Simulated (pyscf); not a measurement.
One elimination on the singlet surface with elements of a group swapped. ωB97M-D3(BJ)/def2-TZVP, kJ/mol, from the reactant's lowest minimum found. Single points on ωB97X-D3(BJ)/def2-SVP structures (PySCF, gas phase).

| step | barrier | reaction energy | imaginary mode (i cm⁻¹) |
|---|---|---|---|
| `[NH2][Nb](=[O])([OH])[Cl]` → `[O]=[Nb](=[O])[Cl]` + `[NH3]` | (withheld) | (withheld) | 1802 |
| `[NH2][Ta](=[O])([OH])[Cl]` -> `[O]=[Ta](=[O])[Cl]` + `[NH3]` | 199.1 | +316.5 | 1744 |

Fill in the missing entries.


- `[NH2][Nb](=[O])([OH])[Cl]` → `[O]=[Nb](=[O])[Cl]` + `[NH3]`, barrier: 185.3
- `[NH2][Nb](=[O])([OH])[Cl]` → `[O]=[Nb](=[O])[Cl]` + `[NH3]`, reaction energy: +255.4

Row 1: On the product side the descent ends in an adduct with a N–Nb contact, 215.6 kJ/mol under the separated species and 133.9 kJ/mol under the saddle at ωB97X-D3(BJ)/def2-TZVP. Row 2: On the product side the descent ends in an adduct with a N–Ta contact, 244.5 kJ/mol under the separated species and 112.4 kJ/mol under the saddle at ωB97X-D3(BJ)/def2-TZVP. Each row is the saddle that its search found. Elements past Kr carry the def2 core potentials, without spin-orbit coupling.
